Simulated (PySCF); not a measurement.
PySCF input:

```python
from pyscf import gto, scf, dft

mol = gto.M(
    atom='''
    C    -0.05249934    0.66361634   -0.00082491
    O    -0.03987542   -0.75703536    0.00178984
    H    -1.09784462    0.96908472    0.00748358
    H     0.87401456   -1.05773522   -0.00540936
    H     0.43649641    1.08332517    0.88540014
    H     0.42133308    1.07991017   -0.89684359
    ''',
    basis='def2-tzvpd',
    charge=0,
    spin=2,
    verbose=4,
)

mf = dft.UKS(mol, xc='m062x').density_fit(auxbasis='def2-universal-jkfit')
mf.grids.level = 4
mf.conv_tol = 1e-9
mf.max_cycle = 100
mf.max_memory = 1500
mf.kernel()
if not mf.converged:
    mf = mf.newton()
    mf.kernel(mf.make_rdm1())
for _ in range(2):
    mo, _, stable, _ = mf.stability(return_status=True)
    if stable:
        break
    mf.kernel(mf.make_rdm1(mo, mf.mo_occ))
mf.analyze()
```

What final total energy does it print?

-115.46511 Eh (M06-2X/def2-TZVPD).

This state (charge 0, triplet) is run at the relaxed geometry of the species with charge 0 and multiplicity 1, and is a spin state other than that species' own.
